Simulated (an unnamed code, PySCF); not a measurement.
How the cohesive energy of rock-salt SnTe (cubic form, which distorts at low temperature) moves with the method

No measured value is used here.

```csv
level (code),value (eV/atom),cell (Å³/atom)
LDA (unnamed code),3.90,30.30
PBE (PySCF),2.97 ± 0.04,33.17
PBEsol (unnamed code),3.47,31.07
r²SCAN (unnamed code),3.03,32.33
HSE06 (unnamed code),2.95,32.16
PBE0 (unnamed code),2.92,32.25
Hartree–Fock (unnamed code),1.19,37.00
```

A ± on a computed value is a rough bar: the spread of its extrapolation, a floor set from checks against published values, or a statistical error. Density-functional levels without +SOC have no spin–orbit coupling, which shifts binding energies of heavy elements. LDA, PBE, PBEsol, r²SCAN, HSE06, PBE0, Hartree–Fock: symmetry holds this phase in the static calculation, where it need not be a minimum. Hartree–Fock leaves out electron correlation, and its cell is over a tenth larger than that of any other level here. Each level is taken at its own relaxed cell. Cutoffs and k meshes differ between the levels. The unnamed code's density-functional and Hartree–Fock values are scalar-relativistic unless marked +SOC, with PAW data made under PBE.

The unnamed code is a program for electronic structure.
